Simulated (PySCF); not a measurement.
# UM06-2X/cc-pVTZ run of BN (boron nitride)

What is the energy change on altering one bond length of BN (boron nitride) at UM06-2X/cc-pVTZ? 

The calculation is run with PySCF 2.14.0.

3 further runs of the same task are left out: 3 set aside as unsound or not needed.

## 1. The system as given

BN has 2 atoms, charge 0, and is taken as a triplet. SMILES: `B#N`. The shape is that of a PBE0-D4/def2-TZVP optimisation.

Bond lengths: B1–N2 1.315 Å.

## 2. A single-point energy at UM06-2X/cc-pVTZ

The input, calc.py:

```python
# boron nitride
from pyscf import gto, dft

system = gto.M(
    atom=[
    ('B', (-0.000000, -0.000000, -0.023520)),
    ('N', (0.000000, 0.000000, 1.291950)),
],
    basis='cc-pvtz',
    verbose=4,
    max_memory=1860,
    spin=2,
)

mf = dft.UKS(system)
mf.xc = 'm06-2x'
mf.grids.level = 5
mf.conv_tol = 1e-10
mf.kernel()
if not mf.converged:
    mf = mf.newton().run(mf.mo_coeff, mf.mo_occ)

etot = mf.e_tot
print('E = %.10f Eh' % etot)
```

Launch:

```console
OMP_NUM_THREADS=1 python calc.py
```

What it wrote:

```text
PySCF version 2.14.0

[INPUT] num. atoms = 2
[INPUT] num. electrons = 12
[INPUT] charge = 0
[INPUT] spin (= nelec alpha-beta = 2S) = 2
[INPUT] symmetry False subgroup None
[INPUT] Mole.unit = angstrom
[INPUT] Symbol           X                Y                Z      unit          X                Y                Z       unit  Magmom
[INPUT]  1 B      0.000000000000   0.000000000000  -0.023520000000 AA    0.000000000000   0.000000000000  -0.044446358450 Bohr   0.0
[INPUT]  2 N      0.000000000000   0.000000000000   1.291950000000 AA    0.000000000000   0.000000000000   2.441431666632 Bohr   0.0

nuclear repulsion = 14.0795323209195
number of shells = 18
number of NR pGTOs = 84
number of NR cGTOs = 60
basis = cc-pvtz
ecp = {}

[... 34 lines left out ...]
WARN: beta  nocc = 5  HOMO -0.317801801633789 >= LUMO -0.317801801633784
[... 1 line left out ...]
WARN: HOMO -0.226472918842997 >= LUMO -0.317801801633784
[... 118 lines left out ...]
converged SCF energy = -79.4120138833696  <S^2> = 2.0047339  2S+1 = 3.0031543
E = -79.4120138834 Eh
```

It took 24 s on 1 thread of Arm Neoverse V2, shared host; peak memory 0.33 GiB.

## 3. The distorted shape

The input, start.xyz:

```xyz
2
BN
B      0.000000     0.000000    -1.602050
N      0.000000     0.000000     1.291950
```

The input, input.py:

```python
from pyscf import gto, dft

molecule = gto.M(
    atom='start.xyz',
    verbose=3,
    charge=0,
    spin=2,
    max_memory=1860,
    basis='cc-pvtz',
)

myscf = dft.UKS(molecule, xc='m06-2x')
myscf.conv_tol = 1e-10
myscf.grids.level = 5
myscf.kernel()
if not myscf.converged:
    myscf = myscf.newton().run(myscf.mo_coeff, myscf.mo_occ)

energy = myscf.e_tot
print('E(%s) = %.9f' % ('M06-2X', energy))
```

Launch:

```console
OMP_NUM_THREADS=1 python input.py
```

What it wrote:

```text
WARN: HOMO -0.196542638799159 >= LUMO -0.19654263879916

converged SCF energy = -79.249276884536  <S^2> = 2.802892  2S+1 = 3.4945054
E(M06-2X) = -79.249276885
```

It took 14 s on 1 thread of Arm Neoverse V2, shared host; peak memory 0.33 GiB.

## 4. Results

At UM06-2X/cc-pVTZ:

| quantity | value |
| --- | --- |
| first shape: total energy | -79.41201 Eh |
| first shape: dipole moment | 2.21 D |
| first shape: HOMO energy (highest over α and β) | -9.88 eV |
| first shape: LUMO energy (lowest over α and β) | -4.42 eV |
| first shape: ⟨S²⟩ | 2.005 |
| distorted shape: total energy | -79.24928 Eh |
| distorted shape: dipole moment | 1.08 D |
| distorted shape: HOMO energy (highest over α and β) | -6.49 eV |
| distorted shape: LUMO energy (lowest over α and β) | -1.82 eV |
| distorted shape: ⟨S²⟩ | 2.803 |
| energy change with the B1–N2 bond stretched from 1.315 to 2.894 Å | 4.428 eV |

In words: With the B1–N2 bond stretched from 1.315 to 2.894 Å the energy rises by 4.43 eV (427 kJ/mol). The first shape isn't relaxed at this level, so the change isn't measured from a minimum. ⟨S²⟩ (distorted shape) is 2.80 where a pure triplet has 2.00: the reference is spin-contaminated.
